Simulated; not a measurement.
Job for the program: R-CCSD(T)/aug-cc-pV(T+d)Z on H2S (SMILES S). Files ending in .json are basis or fitting sets from the Basis Set Exchange.

Input:
```yaml
crystal:
  periodic: [false, false, false]
  atoms:
    - {symbol: S, position_ang: [0.43474475, -0.08633746, 4.10483596]}
    - {symbol: H, position_ang: [0.37199859, 1.02183277, 3.35021763]}
    - {symbol: H, position_ang: [0.45378084, -0.88452707, 3.02617026]}
basis:
  gaussian:
    orbitals: aug-cc-pV_T+d_Z.json
magnetization: {spin_polarized: false}
correlation: {method: ccsd_t, electrons: outside_noble_gas}
scf: {lower_state_search: off}
```

The log:

```
WARN dft: RAYON_NUM_THREADS=1 ignored (pool sized by the plan → 1); use --threads N
Functional definition: HF
these checks for a lower state are left out or cut short: stability, starts, cluster_reference, orbital_swaps, neighbouring_geometries, increment
integrals: 0.11 GiB planned
568 factors; integrals over basis functions are off by at most 1.1e-3 eV
mean field: 0.14 GiB planned
mean field evaluation 1: about -10849.0321 eV, gradient 1.1e1 eV
mean field evaluation 2: about -10849.0337 eV, gradient 1.1e1 eV
mean field evaluation 4: about -10849.5954 eV, gradient 1.4e0 eV
mean field evaluation 8: about -10849.6101 eV, gradient 2.6e-5 eV
mean field -10849.61012289 eV, -398.7158178862 hartree, gradient 2.9e-6 eV, S^2 0.000000; 0 other end points of the search recorded, 0 dependent functions left out
5 core orbitals not correlated
reference -10849.61012289 eV, -398.7158178862 hartree; 4, 4 occupied and 92, 92 virtual orbitals, 568 factors
second order -5.30951833 eV of doubles, -0.00000000 eV of singles
coupled cluster: 0.23 GiB planned
cycle   1  -5.78183513 eV  change   -4.7e-1 eV  update   5.0e-2
cycle   2  -5.95234112 eV  change   -1.7e-1 eV  update   1.6e-2
cycle   3  -5.96320561 eV  change   -1.1e-2 eV  update   4.3e-3
cycle   4  -5.96219359 eV  change    1.0e-3 eV  update   1.3e-3
cycle   5  -5.96172517 eV  change    4.7e-4 eV  update   3.1e-4
cycle   6  -5.96166193 eV  change    6.3e-5 eV  update   1.0e-4
cycle   7  -5.96166757 eV  change   -5.6e-6 eV  update   2.9e-5
cycle   8  -5.96166508 eV  change    2.5e-6 eV  update   8.1e-6
perturbative correction -0.23694242 eV, -0.0087074733 hartree
Total energy: -10855.80873038 eV, -398.9436125102 hartree
Checks for a lower state left out: stability, starts, cluster_reference, orbital_swaps, neighbouring_geometries, increment
```

The calculation finished and met its thresholds.

Cost: roughly 1.8 core-seconds.
